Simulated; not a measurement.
Start from `NC(S)C=O` and change one atom or group to get `O=CC(O)S`.

PBE0-D4/def2-TZVP geometries, multiplicity 1. Each molecule was computed in one conformer, which needn't be the lowest.

```csv
property,`NC(S)C=O`
LUMO energy (B3LYP/def2-TZVPP) / eV,-1.55
HOMO energy (B3LYP/def2-TZVPP) / eV,-7.01
LUMO energy (PBE0/def2-TZVPP) / eV,-1.27
HOMO–LUMO gap (PBE/def2-TZVPP) / eV,3.39
size of the dipole moment (B3LYP/def2-TZVPP) / D,1.76
HOMO energy (PBE0/def2-TZVPP) / eV,-7.23
```

**Question.** What does the change do to each property? (Best estimate.)

**Answer.** Computed: 
| property | `O=CC(O)S` | shift |
| --- | --- | --- |
| LUMO energy (B3LYP/def2-TZVPP) / eV | -1.72 | -0.17 |
| HOMO energy (B3LYP/def2-TZVPP) / eV | -7.35 | -0.34 |
| LUMO energy (PBE0/def2-TZVPP) / eV | -1.46 | -0.19 |
| HOMO–LUMO gap (PBE/def2-TZVPP) / eV | 3.74 | 0.35 |
| size of the dipole moment (B3LYP/def2-TZVPP) / D | 1.38 | -0.38 |
| HOMO energy (PBE0/def2-TZVPP) / eV | -7.59 | -0.36 |

With PBE0 the HOMO falls by 0.36 eV and the LUMO falls by 0.19 eV, so the gap widens by about 0.17 eV. PBE moves the HOMO by -0.49 eV and ωB97M-V by -0.28 eV. Dipoles are sizes alone; their direction can turn.

B3LYP here is the variant with VWN-RPA as its local correlation; programs differ in this.

Positive LUMOs are unbound, so they and the gaps depend on the basis.

Wall-clock times of runs on species here (9 to 10 atoms): PBE0-D4/def2-TZVPP single point (2 runs), 2.1 to 4 s each on 2 to 4 threads; PBE0-D4/def2-TZVP vibrational analysis, 3 min on 2 threads. They ran on AMD EPYC 7B13 or Intel Xeon Platinum 8259CL. The hosts were shared with other jobs. The program was a development build.
